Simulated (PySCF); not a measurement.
Unrelated species, one level of theory. Method used: TDDFT CAM-B3LYP/def2-SVPD, vertical, gas phase, core orbitals frozen in the response (PySCF). Geometries: GFN2-xTB; one conformer of each isolated species. Triplets are in the Tamm–Dancoff approximation.

**Question.** Rank by computed lowest singlet excitation energy, lowest first.
A. `C#C[C@H]1CC12CC2`
B. `C=C(C=O)[SiH2]S`
C. `C1=C[C@H]2C=C[C@@H]1C2`
D. `N#C/C(=C/F)OC=O`
E. `C#C[Si@H](F)S[SiH2]F`
F. `CCO/C=C/C(F)(F)F`
G. `C[C@]12C=C[C@H]1C=C2`
H. `C(C(F)(F)F)P=C=O`

**Answer.** H (2.81 eV), B (3.88 eV), C (5.14 eV), G (5.49 eV), D (5.62 eV), E (5.79 eV), A (6.35 eV), F (7.06 eV).

```tsv
SMILES	S1 (eV)	gap (eV)	α (au)	T1 (eV)	first f ≥ 0.01 (nm)	S1 mainly
O=C=PCC(F)(F)F	2.81	7.15	65.8	2.46	243	H→L (99%)
C=C(C=O)[SiH2]S	3.88	7.51	85.7	3.36	203	H-1→L (91%)
C1=C[C@H]2C=C[C@@H]1C2	5.14	8.53	70.0	3.52	202	H→L (98%)
C[C@]12C=C[C@H]1C=C2	5.49	8.87	72.5	3.83	211	H→L (96%)
N#C/C(=C/F)OC=O	5.62	8.67	60.4	3.53	204	H-1→L (55%)
C#C[Si@H](F)S[SiH2]F	5.79	9.21	89.5	4.90	205	H→L (36%)
C#C[C@H]1CC12CC2	6.35	9.97	76.7	5.36	186	H→L+4 (32%)
CCO/C=C/C(F)(F)F	7.06	9.95	69.6	4.43	176	H→L (96%)
```

H and L stand for HOMO and LUMO.

Time and hardware: 8 timed runs behind this (TDDFT CAM-B3LYP/def2-SVPD; inputs of 10 to 16 atoms) needed 27 to 94 s of wall time each (median 56 s), on one thread of various Arm Neoverse and Intel Xeon processors (where recorded). Some hosts were shared, so the times are rough.
